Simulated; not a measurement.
Input for the program: R-r2SCAN/def2-TZVPPD on C2H3N (SMILES CC#N) with ghost functions. Files ending in .json are basis or fitting sets from the Basis Set Exchange.

Input:
```yaml
crystal:
  periodic: [false, false, false]
  atoms:
    - {symbol: C, position_ang: [-0.58072031, -0.79723821, 4.08470820]}
    - {symbol: C, position_ang: [-0.41011398, -0.49996932, 2.67860380]}
    - {symbol: N, position_ang: [-0.27479104, -0.26508427, 1.56746897]}
    - {symbol: H, position_ang: [-0.13451730, -1.76566968, 4.31278204]}
    - {symbol: H, position_ang: [-0.09466325, -0.02761259, 4.68504338]}
    - {symbol: H, position_ang: [-1.64310485, -0.82521665, 4.32871969]}
basis:
  gaussian:
    orbitals: def2-TZVPPD.json
    ghost_atoms:
      - {symbol: Al, position_ang: [-0.03534412, 0.15324321, -0.40981655]}
      - {symbol: H, position_ang: [-1.49527161, -0.22021759, -0.92851754]}
      - {symbol: H, position_ang: [1.14634410, -0.86223162, -0.74494603]}
      - {symbol: H, position_ang: [0.33283800, 1.70001927, -0.30106647]}
hamiltonian:
  xc: {name: r2SCAN}
scf: {lower_state_search: off}
```

The head of its log:

```
WARN dft: RAYON_NUM_THREADS=2 ignored (pool sized by the plan → 2); use --threads N
Functional definition: r2SCAN
these checks for a lower state are left out or cut short: stability, starts, cluster_reference, orbital_swaps, neighbouring_geometries, increment
integrals: 0.17 GiB planned
1157 factors; their error is unknown
mean field: 1.28 GiB planned
mean field evaluation 1: about -3604.8752 eV, gradient 5.6e1 eV
mean field evaluation 2: about -3599.2888 eV, gradient 7.2e1 eV
```

Problem. What total energy does the run end on?

Solution. -132.7245 hartree.
